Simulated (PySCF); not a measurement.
Isomers of C5H7F. Computed with TDDFT CAM-B3LYP/def2-SVPD, vertical, gas phase, core orbitals frozen in the response (PySCF 2.14.0, density-fitted response routines). Geometries: PBE0-D3(BJ)/def2-SVP; one conformer of each isolated species. Triplets are in the Tamm–Dancoff approximation.

A. `C/C=C1\C[C@H]1F`
B. `C=C/C=C\CF`
C. `F[C@@H]1C[C@@H]2C[C@@H]21`

Lowest singlet levels (six at most, fewer where fewer were computed) with oscillator strengths:

1. 216 nm (f 0.738); 182 nm (f 0.002); 178 nm (f 0.014); 175 nm (f 0.006); 172 nm (f 0.005); 166 nm (f 0.028); T1 3.11 eV
2. 193 nm (f 0.002); 184 nm (f 0.292); 176 nm (f 0.150); 171 nm (f 0.079); 159 nm (f 0.023); 153 nm (f 0.008)
3. 163 nm (f 0.002); 154 nm (f 0.023); 150 nm (f 0.002); 148 nm (f 0.038); 146 nm (f 0.015); 143 nm (f 0.014)

Question: Which spectrum belongs to which structure?

Answer: 1 = B, 2 = A, 3 = C.
- A: S1 at 6.44 eV, HOMO-1→LUMO (93%); Löwdin shares by element: HOMO carbon 82% or more (atoms not listed hold the other 18%); LUMO carbon 66% or more (atoms not listed hold the other 34%); HOMO -8.74 and LUMO 0.76 eV.
- B: S1 at 5.74 eV, HOMO→LUMO (98%); Löwdin shares by element: HOMO carbon 84% or more (atoms not listed hold the other 16%); LUMO carbon 79% or more (atoms not listed hold the other 21%); HOMO -8.19 and LUMO -0.10 eV.
- C: S1 at 7.61 eV, HOMO→LUMO (93%); Löwdin shares by element: HOMO carbon 75% or more (atoms not listed hold the other 25%); LUMO carbon 23% or more, hydrogen 20% or more (atoms not listed hold the other 57%); HOMO -9.27 and LUMO 1.42 eV.

Run times: 3 timed runs behind this (TDDFT CAM-B3LYP/def2-SVPD; inputs of 13 atoms) needed 18 to 54 s of wall time each, on one thread of Intel Xeon 6975P-C (where recorded). Some hosts were shared, so the times are rough.
